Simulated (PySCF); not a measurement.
A table of computed molecular properties with gaps.

```tsv
no.	species (SMILES)	atoms	electrons	dipole moment (D)	HOMO energy (eV)	LUMO energy (eV)	smallest rotational constant (GHz)
1	CCC(C)(C)[P@@H](C)=S	23	82	4.82	-6.37	0.66	?
2	FC(F)(F)c1nnsc1C1CC1	17	98	5.09	-7.85	-1.98	0.503
3	c1nc(C2C[SiH2]C2)c[nH]1	19	74	3.94	-6.46	0.76	?
4	FC(Cl)(Cl)Cl	5	66	?	-9.28	-1.38	1.709
5	C#CC(=C)[C@H]1CN[SiH2]N1	19	74	0.31	-6.62	?	0.731
6	O=CC1=COC=CC1	14	58	3.02	-6.78	-1.59	1.192
7	CC(=S)S[Si@@H](Cl)C(C)C	20	104	2.37	-6.53	?	0.455
8	CN[C@@H]1[SiH2][C@@]12C[C@H]2C#N	19	74	4.34	-5.96	-0.25	?
9	C[C@@H](CS)[Si@@H](F)C[SiH3]	21	90	1.60	-6.86	0.30	0.450
```

Levels: PBE0/pcSseg-1 for dipole moment, HOMO energy and LUMO energy; GFN2-xTB for smallest rotational constant. Geometries: GFN2-xTB. All species are isolated and taken at one optimised geometry, non-relativistic unless stated. Electronic properties by PySCF.

Dipoles, sizes and rotational constants follow the conformer. The torsions of the flexible species, by atom-mapped SMILES:
- `[CH3:1][CH2:2][C:3]([CH3:4])([CH3:5])[P@@H:6]([CH3:7])=[S:8]`: C1–C2–C3–C4 -61°, C2–C3–P6–C7 44°
- `[F:1][C:2]([F:3])([F:4])[c:5]1[n:6][n:7][s:8][c:9]1[CH:10]1[CH2:11][CH2:12]1`: F1–C2–C5–N6 -122°, S8–C9–C10–C11 -34°
- `[cH:1]1[n:2][c:3]([CH:4]2[CH2:5][SiH2:6][CH2:7]2)[cH:8][nH:9]1`: N2–C3–C4–C5 54°
- `[O:1]=[CH:2][C:3]1=[CH:4][O:5][CH:6]=[CH:7][CH2:8]1`: O1–C2–C3–C4 180°
- `[CH3:1][C:2](=[S:3])[S:4][Si@@H:5]([Cl:6])[CH:7]([CH3:8])[CH3:9]`: C1–C2–S4–Si5 -178°, C2–S4–Si5–Cl6 70°, S4–Si5–C7–C8 178°
- `[CH3:1][NH:2][C@@H:3]1[SiH2:4][C@@:5]12[CH2:6][C@H:7]2[C:8]#[N:9]`: C1–N2–C3–Si4 -78°
- `[CH3:1][C@@H:2]([CH2:3][SH:4])[Si@@H:5]([F:6])[CH2:7][SiH3:8]`: C1–C2–C3–S4 -63°, C1–C2–Si5–F6 180°, C2–Si5–C7–Si8 179°, H–S4–C3–C2 -61°

The conformers of `C#CC(=C)[C@H]1CN[SiH2]N1` aren't listed.

(1) Row 1: the smallest rotational constant?

(2) What is the smallest rotational constant in row 3?

(3) What is the dipole moment in row 4?

(4) Row 5: the LUMO energy?

(5) Row 7: the LUMO energy?

(6) What is the smallest rotational constant in row 8?

(7) In the completed table, which rows hold the lowest and the highest HOMO energy, and what is the mean?

(8) In the completed table, which rows hold the lowest and the highest LUMO energy, and what is the mean?

(9) What is the HOMO–LUMO gap, row by row?

Results:

(1) 0.893 GHz.

(2) 0.858 GHz.

(3) 0.41 D.

(4) -0.73 eV.

(5) -2.06 eV.

(6) 0.806 GHz.

(7) Row 4 the lowest (-9.28 eV), row 8 the highest (-5.96 eV); the mean over the 9 rows is -6.97 eV.

(8) Row 7 the lowest (-2.06 eV), row 3 the highest (0.76 eV); the mean over the 9 rows is -0.70 eV.

(9) row 1: 7.03, row 2: 5.87, row 3: 7.22, row 4: 7.90, row 5: 5.89, row 6: 5.19, row 7: 4.47, row 8: 5.71, row 9: 7.16 eV.

Run times: 9 timed runs behind this (PBE0/pcSseg-1 NMR shielding; inputs of 5 to 23 atoms) needed 8.8 s to 2.5 min of wall time each (median 69 s), on one thread of various Arm Neoverse and Intel Xeon processors (where recorded). Some hosts were shared with other jobs, which can slow a run.
